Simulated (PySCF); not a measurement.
**¹⁹F chemical shifts**

PySCF 2.14 calculation with structure optimised with PBE0-D3(BJ)/def2-SVP and σ from GIAO-PBE0/pcSseg-1; non-relativistic, no solvent model, equivalent nuclei averaged, a single conformation.

Shieldings were converted by a linear fit to measured shifts: ¹⁹F: δ = 160.63 − 0.942σ +14.9 on sp3 carbon (rms 6.9 ppm, 221 shifts, 7.7 ppm with the 5 outliers that the fit left out vs CFCl3, solution or neat liquid). Occasional misses reach two or three times the rms, and more in compound classes unlike the fitted ones.

Q: Give the ¹⁹F shifts of `CO[C@H](CF)OCF`, `CC(OCF)OCF`, `CO[C@@H](F)[C@@H](F)OC`, `CO[C@@H](F)COCF`, `COC(F)(CF)OC`, `COC[C@H](F)OCF`.

A: 
| compound | environment | δ (ppm) |
| --- | --- | --- |
| [CH3:1][O:2][C@H:3]([CH2:4][F:5])[O:6][CH2:7][F:8] | F8: fluorine on an sp3 carbon | -165.1 |
| [CH3:1][O:2][C@H:3]([CH2:4][F:5])[O:6][CH2:7][F:8] | F5: fluorine on an sp3 carbon | -234.3 |
| CC(OCF)OCF | fluorine on an sp3 carbon (×2) | -154.9 |
| CO[C@@H](F)[C@@H](F)OC | fluorine on an sp3 carbon (×2) | -147.5 |
| [CH3:1][O:2][C@@H:3]([F:4])[CH2:5][O:6][CH2:7][F:8] | F4: fluorine on an sp3 carbon | -148.2 |
| [CH3:1][O:2][C@@H:3]([F:4])[CH2:5][O:6][CH2:7][F:8] | F8: fluorine on an sp3 carbon | -157.0 |
| [CH3:1][O:2][C:3]([F:4])([CH2:5][F:6])[O:7][CH3:8] | F4: fluorine on an sp3 carbon | -117.0 |
| [CH3:1][O:2][C:3]([F:4])([CH2:5][F:6])[O:7][CH3:8] | F6: fluorine on an sp3 carbon | -229.0 |
| [CH3:1][O:2][CH2:3][C@H:4]([F:5])[O:6][CH2:7][F:8] | F5: fluorine on an sp3 carbon | -142.8 |
| [CH3:1][O:2][CH2:3][C@H:4]([F:5])[O:6][CH2:7][F:8] | F8: fluorine on an sp3 carbon | -161.6 |

Q: Order these by ¹⁹F shift, lowest first.
A. FC(F)=C(F)F
B. COCC(F)(F)OC
C. CO[C@@H](F)[C@H](F)OC
D. CCOC(F)(F)OC

A: C (-149.6 ppm, fluorine on an sp3 carbon), A (-136.5 ppm, vinylic fluorine), B (-91.3 ppm, fluorine of a CF2 group), D (-71.6 ppm, fluorine of a CF2 group).

Run times: 10 timed runs behind this (PBE0/pcSseg-1 NMR shielding; inputs of 6 to 16 atoms) took 4.2 to 43 s of wall time each (median 22 s), on one thread of various Arm Neoverse processors. The hosts were shared with other jobs.
